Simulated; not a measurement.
We consider rock-salt SrS, described by PBEsol (PAW).

A relaxed, unreconstructed slab of the (110) face has 16 atoms, two equal faces of 25.206 Å² each and an energy of -35049.2148 eV. A bulk cell of 4 atoms with the same orientation and in-plane k mesh has -8763.0108 eV. Energies are extrapolated to zero smearing.

Run with plane-wave cutoff 500 eV, 6×6×1 k mesh (along the axes of the cell as run), gaussian smearing 0.02 eV, scalar-relativistic PAW data made under PBE.

Worked out: γ = (E_slab − N E_bulk per atom)/2A = [-35049.2148 − 16 × (-8763.0108/4)]/(2 × 25.206) = 0.0561 eV/Å². With 16.022 J/m² per eV/Å² this is 0.90 J/m², or 1.41 eV per surface cell and face.
